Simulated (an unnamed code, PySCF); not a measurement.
Atom: Mg (charge 0, singlet).

Total electronic energies in hartree. Cores are frozen in the correlated levels unless marked. No spin-orbit coupling. Non-relativistic. Basis-set limits of correlation are two-point, X^-3; Hartree-Fock from the larger set.

```
level                                 program  energy (Eh)
------------------------------------  -------  -----------
HF/6-31G*                             unnamed   -199.59561
HF/def2-TZVPP                         unnamed   -199.60663
RI-HF/def2-TZVPP                      unnamed   -199.60663
RI-HF/def2-QZVPPD                     unnamed   -199.61449
BLYP/def2-TZVPD                       unnamed   -200.07814
PBE0/def2-SVP                         unnamed   -199.88967
PBE0/def2-TZVPD                       unnamed   -199.96079
MN15/def2-TZVPD                         PySCF   -199.97745
B2GP-PLYP/def2-TZVPD                  unnamed   -199.91369
B2PLYP/def2-TZVPD                     unnamed   -199.95460
PBE-QIDH/def2-TZVPD                   unnamed   -199.86563
MP2/def2-SVP                          unnamed   -199.55492
RI-MP2/def2-TZVPP                     unnamed   -199.62834
RI-MP2/def2-QZVPPD                    unnamed   -199.63808
SCS-MP2/6-31G*                        unnamed   -199.62199
SCS-MP2/def2-TZVPP                    unnamed   -199.63268
SCS-MP2/def2-TZVPPD                   unnamed   -199.63284
CCSD/6-31G*                           unnamed   -199.62917
CCSD/def2-SVPD                        unnamed   -199.56706
CCSD/def2-TZVPP                       unnamed   -199.63935
CCSD/CBS(def2-TZVPP,def2-QZVPP)       unnamed    -199.6491
CCSD(T)/CBS(def2-TZVPP,def2-QZVPP)    unnamed    -199.6491
CCSD(T)/CBS(def2-TZVPPD,def2-QZVPPD)  unnamed    -199.6489
```

Totals of different functionals don't rank their quality; only differences between species are comparable.

The unnamed code is a first-principles code.
